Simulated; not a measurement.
One start relaxed at several levels (unnamed code in def2-TZVP; correlated levels with the program's default frozen cores; r2SCANh unrestricted, CAM-B3LYP unrestricted, MP2 restricted, CCSD(T) restricted): formic acid, multiplicity 1.

```xyz
5

O      0.7826    -0.5546    -0.0465
C     -0.3946     0.0033     0.0568
O     -0.6397     1.2139     0.0176
H      1.4834     0.0911    -0.0870
H     -1.2316    -0.7537     0.0591
```
Charge 0, spin multiplicity 1.

MP2 started from a stationary point reached with r2SCANh/def2-TZVP; CCSD(T) started from a stationary point reached with r2SCANh/def2-TZVP. Bonds are judged by distance (1.2 times the sum of covalent radii, 1.32 for bridging hydrogen, 1.5 where pieces are held stiffly; atoms across a flat four-ring of two O, N, S or halogen bridges, and doubly bridged s-block atoms, are not joined).

```json
[
 {"level": "r2SCANh", "first stationary point": "minimum", "lowering from it (kcal/mol)": "0.0", "final structure": "same bonds", "point group": "Cs", "C–O bonds (Å)": "1.195 to 1.339", "C–H bonds (Å)": "1.097", "O–H bonds (Å)": "0.969", "lowest mode (cm⁻¹)": "639", "rough cost (core-s, shared machine)": "100"},
 {"level": "CAM-B3LYP", "first stationary point": "minimum", "lowering from it (kcal/mol)": "0.0", "final structure": "same bonds", "point group": "Cs", "C–O bonds (Å)": "1.192 to 1.336", "C–H bonds (Å)": "1.096", "O–H bonds (Å)": "0.970", "lowest mode (cm⁻¹)": "639", "rough cost (core-s, shared machine)": "100"},
 {"level": "MP2", "first stationary point": "minimum", "lowering from it (kcal/mol)": "0.0", "final structure": "same bonds", "point group": "Cs", "C–O bonds (Å)": "1.203 to 1.345", "C–H bonds (Å)": "1.095", "O–H bonds (Å)": "0.974", "lowest mode (cm⁻¹)": "631", "rough cost (core-s, shared machine)": "100 (from a pre-relaxed start)"},
 {"level": "CCSD(T)", "first stationary point": "minimum", "lowering from it (kcal/mol)": "0.0", "final structure": "same bonds", "point group": "Cs", "C–O bonds (Å)": "…", "C–H bonds (Å)": "1.097", "O–H bonds (Å)": "…", "lowest mode (cm⁻¹)": "…", "rough cost (core-s, shared machine)": "2000 (from a pre-relaxed start)"}
]
```

Estimate the withheld CCSD(T) entries.


- CCSD(T), C–O bonds (Å): 1.202 to 1.346
- CCSD(T), O–H bonds (Å): 0.973
- CCSD(T), lowest mode (cm⁻¹): 632

No other multiplicity that converged ends lower.
r2SCANh, CAM-B3LYP: At the end point <S²> = 0.00.
